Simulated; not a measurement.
Spin states of AlCl, started from a rough parent molecule geometry. Each multiplicity (1, 3) was relaxed separately, from its own r2SCANh/def2-TZVP geometry; that of the singlet:

```xyz
2

Al    -0.6643    -0.5759    -0.6113
Cl     0.6643     0.5759     0.6113
```

Charge 0. Energies are electronic, without zero-point terms. Runs at multiplicity 5 are not shown (unconverged, doubtful or too high), so this orders the listed states alone. The multiplicity alone is fixed; the spatial state is the one that the search reached.

Problem. Which multiplicity is lowest with frozen-core CCSD(T)/def2-TZVP (restricted for the singlet, unrestricted otherwise), and by how much?

Solution. Singlet < triplet. The singlet lies lowest; the triplet follows 68.3 kcal/mol above it.

```tsv
state	ΔE (kcal/mol)	<S²> of the reference	point group	bonding	Hessian
singlet	0.0	0.00	C∞v	same bonds	minimum
triplet	68.3	2.00	C∞v	same bonds	minimum
```

- singlet: Bonds (Å): Al1–Cl2 2.147.
- triplet: Bonds (Å): Al1–Cl2 2.118.
